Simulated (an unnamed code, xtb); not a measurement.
Pulling on the C1–H2 bond in CH4 (SMILES C) (multiplicity 1 held, fragments rigid). Energies count from the point at 1.089 Å.
Geometry at that point (charge 0, multiplicity 1):
| atom | x (Å) | y (Å) | z (Å) |
|---|---|---|---|
| C | 0.0000 | 0.0000 | 0.0000 |
| H | -0.7100 | -0.2734 | -0.7794 |
| H | 0.1263 | 1.0818 | 0.0128 |
| H | -0.3757 | -0.3331 | 0.9665 |
| H | 0.9594 | -0.4752 | -0.2000 |

```json
[
 {"level": "GFN2-xTB", "energy at R = 3.485 Å (kJ/mol)": "580.3", "cost": "-"},
 {"level": "R-HF/cc-pVDZ", "energy at R = 3.485 Å (kJ/mol)": "807.7", "cost": "-"},
 {"level": "U-HF/cc-pVDZ", "energy at R = 3.485 Å (kJ/mol)": "381.5", "cost": "-"},
 {"level": "R-MP2/cc-pVDZ", "energy at R = 3.485 Å (kJ/mol)": "635.9", "cost": "-"},
 {"level": "U-MP2/cc-pVDZ", "energy at R = 3.485 Å (kJ/mol)": "471.4", "cost": "-"},
 {"level": "R-SCS-MP2/cc-pVDZ", "energy at R = 3.485 Å (kJ/mol)": "600.8", "cost": "-"},
 {"level": "U-SCS-MP2/cc-pVDZ", "energy at R = 3.485 Å (kJ/mol)": "476.1", "cost": "-"},
 {"level": "R-CCSD/cc-pVDZ", "energy at R = 3.485 Å (kJ/mol)": "516.9", "cost": "-"},
 {"level": "U-CCSD/cc-pVDZ", "energy at R = 3.485 Å (kJ/mol)": "473.5", "cost": "-"},
 {"level": "R-CCSD(T)/cc-pVDZ", "energy at R = 3.485 Å (kJ/mol)": "433.1", "cost": "-"},
 {"level": "U-CCSD(T)/cc-pVDZ", "energy at R = 3.485 Å (kJ/mol)": "476.1", "cost": "-"},
 {"level": "R-CCSDT/cc-pVDZ", "energy at R = 3.485 Å (kJ/mol)": "475.3", "cost": "-"},
 {"level": "R-CCSDT(Q)/cc-pVDZ", "energy at R = 3.485 Å (kJ/mol)": "473.2", "cost": "-"},
 {"level": "CASSCF(2,2)/cc-pVDZ", "energy at R = 3.485 Å (kJ/mol)": "426.9", "cost": "-"},
 {"level": "SC-NEVPT2 on CASSCF(2,2)/cc-pVDZ", "energy at R = 3.485 Å (kJ/mol)": "468.3", "cost": "×1"},
 {"level": "FIC-NEVPT4(SD) on CASSCF(2,2)/cc-pVDZ", "energy at R = 3.485 Å (kJ/mol)": "471.5", "cost": "×1"},
 {"level": "FIC-MRCISD on CASSCF(2,2)/cc-pVDZ", "energy at R = 3.485 Å (kJ/mol)": "469.4", "cost": "-"},
 {"level": "FIC-MRCISD+Q on CASSCF(2,2)/cc-pVDZ", "energy at R = 3.485 Å (kJ/mol)": "472.8", "cost": "×2"}
]
```

The rows run from 381.5 (U-HF/cc-pVDZ) to 807.7 kJ/mol (R-HF/cc-pVDZ). In cc-pVDZ the value moves U-HF 381.5, U-MP2 471.4, U-CCSD 473.5, U-CCSD(T) 476.1, a shift of 94.6 from U-HF to U-CCSD(T). At this long bond R-CCSD ends too high (516.9 kJ/mol) and R-CCSD(T) too low (433.1), against 475.3 for R-CCSDT and 472.8 for FIC-MRCISD+Q: both are failures of those methods on a closed-shell reference, not the bond's true energy.

R- and RO- levels are restricted; in cc, def2 and unpolarised 6-31G sets they are followed outwards from rest. U- levels take the lowest unrestricted solution at each point, which mixes spins at long bonds. Active spaces are followed from a long bond inwards. Curves can end on different states.

Frozen-core correlation.

Doubts at one or more of the structures used: a restricted determinant that unrestricted orbitals would lower (R-HF/cc-pVDZ, R-MP2/cc-pVDZ, R-SCS-MP2/cc-pVDZ, R-CCSD/cc-pVDZ, R-CCSD(T)/cc-pVDZ, R-CCSDT/cc-pVDZ, R-CCSDT(Q)/cc-pVDZ); a spin-contaminated determinant (U-HF/cc-pVDZ, U-MP2/cc-pVDZ, U-SCS-MP2/cc-pVDZ, U-CCSD/cc-pVDZ, U-CCSD(T)/cc-pVDZ); other coupled-cluster roots lie near (R-CCSD/cc-pVDZ, R-CCSD(T)/cc-pVDZ, R-CCSDT/cc-pVDZ, R-CCSDT(Q)/cc-pVDZ); T1 above 0.05 (R-CCSD/cc-pVDZ, R-CCSD(T)/cc-pVDZ, R-CCSDT/cc-pVDZ, R-CCSDT(Q)/cc-pVDZ).

Programs: the unnamed code with Gaussian orbitals; xtb for the GFN methods.  The GFN methods have no spin term and hold the electronic entropy of 300 K.

Costs are rough ratios of core time to SC-NEVPT2 on CASSCF(2,2)/cc-pVDZ (about 0.4 s over the structures, on one shared machine); a dash marks a level with no comparable run of its own.
